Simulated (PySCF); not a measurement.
Write Cartesian coordinates for `c1ccc([N+](=O)[O-])cc1` as optimised with PBE0-D3(BJ)/def2-SVP.

```
atom  x, y, z in Å
O1     2.7357   -1.1078   -0.4233
N2     2.2149   -0.0396   -0.1929
O3     2.8056    1.0054   -0.0372
C4     0.7476   -0.0092   -0.0928
C5     0.1207    1.1888    0.2340
C6    -1.2677    1.2065    0.3287
C7    -2.0021    0.0428    0.0959
C8    -1.3511   -1.1473   -0.2323
C9     0.0369   -1.1813   -0.3284
H10    0.7286    2.0767    0.4075
H11   -1.7801    2.1358    0.5862
H12   -3.0917    0.0634    0.1712
H13   -1.9284   -2.0560   -0.4147
H14    0.5817   -2.0908   -0.5812
```

Any rigid rotation of these coordinates is as good. Atoms count from 1 in this order. Of the pairs four or more bonds apart, O1···H14 is among the closest relative to their van der Waals radii: 2.37 Å, 87 % of the sum of Bondi's values. The 6-membered ring C4–C5–C6–C7–C8–C9 has internal angles of 118.5° to 122.4°; it is planar, 0.00 Å rms from its mean plane, widest ring torsion 0°. N2 (nitro nitrogen) is planar (angles 125.2°, 117.4° and 117.4°, sum 360.0°, 0.00 Å off the plane of its three neighbours).

Bonds between heavy atoms (Å): O1=N2 1.211, N2–O3 1.210, N2–C4 1.471, C4–C5 1.391, C5–C6 1.392, C6–C7 1.396, C7–C8 1.396, C8–C9 1.392, C4–C9 1.391.

Level of theory: PBE0-D3(BJ)/def2-SVP geometry optimisation, gas phase (PySCF 2.14.0).

Point group: near C2v, missed by 0.11 Å at most; the miss may be what the optimiser left on a soft mode (C2 holds within 0.08 Å). PBE0-D3(BJ)/def2-SVP frequencies: not computed here.

Cost: the PBE0-D3(BJ)/def2-SVP geometry optimisation behind this (14 atoms in its input) took 87 s of wall time on one thread of Intel Xeon Platinum 8488C, with a peak memory of 0.6 GiB. The host was shared, so the time is rough.
